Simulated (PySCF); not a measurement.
Level of theory: B3LYP-D3(BJ)/def2-TZVP // TPSS-D3(BJ)/def2-SVP in PySCF. All species are isolated molecules in the gas phase. B3LYP has the VWN-RPA correlation part, as in Gaussian. 

Reference species (SMILES): `c1ccncc1` (neutral, multiplicity 1).

```
Property          Value
-------------  --------
dipole moment    2.24 D
HOMO           -7.20 eV
```

Changed species: `O` (free ligand H2O; the reference has free ligand pyridine).

What does the change do to the dipole moment and HOMO?

the dipole moment falls by 0.13 D, to 2.11 D; the HOMO falls by 1.40 eV, to -8.60 eV.
